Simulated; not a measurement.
Input for the program: R-CCSD(T)/aug-cc-pV(D+d)Z on H2S (SMILES S) with ghost functions. Files ending in .json are basis or fitting sets from the Basis Set Exchange.

Input:
```yaml
crystal:
  periodic: [false, false, false]
  atoms:
    - {symbol: S, position_ang: [-0.90400148, 0.61446653, 2.90848150]}
    - {symbol: H, position_ang: [0.38999690, 0.37991787, 3.18275159]}
    - {symbol: H, position_ang: [-1.21855490, -0.69004383, 2.97155344]}
basis:
  gaussian:
    orbitals: aug-cc-pV_D+d_Z.json
    ghost_atoms:
      - {symbol: Cl, position_ang: [-0.23466976, 0.31584645, -0.70187454]}
      - {symbol: H, position_ang: [-0.51165338, 0.48619689, 0.55671537]}
magnetization: {spin_polarized: false}
correlation: {method: ccsd_t, electrons: outside_noble_gas}
scf: {lower_state_search: off}
```

It printed:

```
WARN dft: RAYON_NUM_THREADS=1 ignored (pool sized by the plan → 1); use --threads N
Functional definition: HF
these checks for a lower state are left out or cut short: stability, starts, cluster_reference, orbital_swaps, neighbouring_geometries, increment
integrals: 0.08 GiB planned
749 factors; integrals over basis functions are off by at most 1.1e-3 eV
mean field: 0.14 GiB planned
mean field evaluation 1: about -10848.6845 eV, gradient 1.1e1 eV
mean field evaluation 2: about -10848.6844 eV, gradient 1.1e1 eV
mean field evaluation 4: about -10849.2381 eV, gradient 1.3e0 eV
mean field evaluation 8: about -10849.2513 eV, gradient 4.9e-4 eV
mean field -10849.25125873 eV, -398.7026298716 hartree, gradient 1.5e-6 eV, S^2 0.000000; 0 other end points of the search recorded, 0 dependent functions left out
5 core orbitals not correlated
reference -10849.25125873 eV, -398.7026298716 hartree; 4, 4 occupied and 82, 82 virtual orbitals, 749 factors
second order -4.28513293 eV of doubles, -0.00000000 eV of singles
coupled cluster: 0.26 GiB planned
cycle   1  -4.76859895 eV  change   -4.8e-1 eV  update   4.9e-2
cycle   2  -4.92510099 eV  change   -1.6e-1 eV  update   1.6e-2
cycle   3  -4.93519010 eV  change   -1.0e-2 eV  update   3.9e-3
cycle   4  -4.93479772 eV  change    3.9e-4 eV  update   1.1e-3
cycle   5  -4.93441061 eV  change    3.9e-4 eV  update   2.9e-4
cycle   6  -4.93435004 eV  change    6.1e-5 eV  update   9.3e-5
cycle   7  -4.93434990 eV  change    1.3e-7 eV  update   3.2e-5
cycle   8  -4.93435235 eV  change   -2.4e-6 eV  update   1.1e-5
cycle   9  -4.93435018 eV  change    2.2e-6 eV  update   3.7e-6
perturbative correction -0.14379934 eV, -0.0052845282 hartree
Total energy: -10854.32940824 eV, -398.8892484242 hartree
Checks for a lower state left out: stability, starts, cluster_reference, orbital_swaps, neighbouring_geometries, increment
```

The calculation finished and met its thresholds.

Cost: around 3 core-seconds (rough).
